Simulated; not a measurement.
Species: CN (charge 0, doublet). SMILES: [N][C]
Coordinates optimised at B3LYP-D3(BJ)/def2-TZVP:
```xyz
2

C      0.0000     0.0000    -0.6258
N      0.0000     0.0000     0.5364
```
Charge 0, spin multiplicity 2.

Quantity: vertical ionisation energy (to the triplet state of charge +1; each state is the SCF solution reached for its spin; the UHF <S^2> is 2.13 for the triplet (pure: 2.00) and 1.12 for the doublet (pure: 0.75); for the triplet T1 is 0.063; for the doublet T1 is 0.086), in eV. Correlated levels leave the core frozen unless marked. Open shells are spin-unrestricted. Spin-orbit coupling is left out. No relativistic terms. CBS(X,Y): correlation extrapolated as X^-3; Hartree-Fock from the larger set.

```tsv
level	program	vertical ionisation energy (eV)
SVWN5/def2-TZVPD	unnamed code	[?]
r2SCAN/def2-TZVPD	unnamed code	[?]
B3LYP/def2-TZVPD	unnamed code	[?]
wB97M-V/def2-TZVPD	unnamed code	14.05
CCSD/aug-cc-pVTZ	unnamed code	14.07
CCSD/def2-QZVPPD	unnamed code	14.09
CCSD(T)/CBS(aug-cc-pVTZ,aug-cc-pVQZ)	unnamed code	14.30
```

Task: Some entries are withheld; supply them.

Result: 
- SVWN5/def2-TZVPD, vertical ionisation energy (eV): 14.64
- r2SCAN/def2-TZVPD, vertical ionisation energy (eV): 14.14
- B3LYP/def2-TZVPD, vertical ionisation energy (eV): 14.24
